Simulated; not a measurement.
FH: the interaction energy of a dimer with the counterpoise correction, run with the program's Python interface.

`run_dimer.py`
```python
"""Binding of a FH dimer at a trial geometry."""

import dft as az

params = {
    "basis_set": "aug-cc-pVDZ",
    "method": "ccsd_t",
}

FIRST = [
    ("H", (0.0, 0.0, -0.4675)),
    ("F", (0.0, 0.0, 0.4675)),
]
SECOND = [
    ("H", (2.3383, 0.0971, 1.6081)),
    ("F", (2.2507, -0.5314, 2.2948)),
]

def energy(atoms, ghosts=()):
    molecule = az.Crystal.molecule()
    for symbol, xyz in atoms:
        molecule = molecule.atom(symbol, xyz)
    calc = (
        molecule.calculation()
        .basis(gaussian=params["basis_set"])
        .correlation(params["method"])
    )
    deck = calc.input()
    if ghosts:
        deck = deck.set(az.key.basis.gaussian.ghost_atoms, [{"symbol": s, "position_ang": list(xyz)} for s, xyz in ghosts])
    return az.Session.from_dict(deck).plan().execute().report["free_energy_ev"]

# ghost atoms carry the functions of the partner
both = energy(FIRST + SECOND)
alone = energy(FIRST) + energy(SECOND)
ghosted = energy(FIRST, SECOND) + energy(SECOND, FIRST)
print(f"dimer {both:.6f} eV")
print(f"interaction, uncorrected   {23.060548 * (both - alone):8.3f} kcal/mol")
print(f"interaction, counterpoise  {23.060548 * (both - ghosted):8.3f} kcal/mol")
print(f"basis-set superposition    {23.060548 * (alone - ghosted):8.3f} kcal/mol")
```

How large is the interaction at this pose, and how much of it is basis-set superposition?

Uncorrected it is -0.517 kcal/mol, with the counterpoise correction -0.182 kcal/mol; the difference, 0.335 kcal/mol, is the superposition error.

The run itself:

```console
$ python run_dimer.py
dimer -5456.640925 eV
interaction, uncorrected     -0.517 kcal/mol
interaction, counterpoise    -0.182 kcal/mol
basis-set superposition       0.335 kcal/mol
```

Reading the output:
- Total energies depend on the basis set; only differences at equal settings carry meaning.
- The dimer is a generated trial pose of unrelaxed monomers, not a minimum, so the figure is no binding energy, and the basis set is small.
- Wall time of the script: 4.7 s on 1 thread of Arm Neoverse V1, with other jobs on the host, peak memory 0.19 GiB.
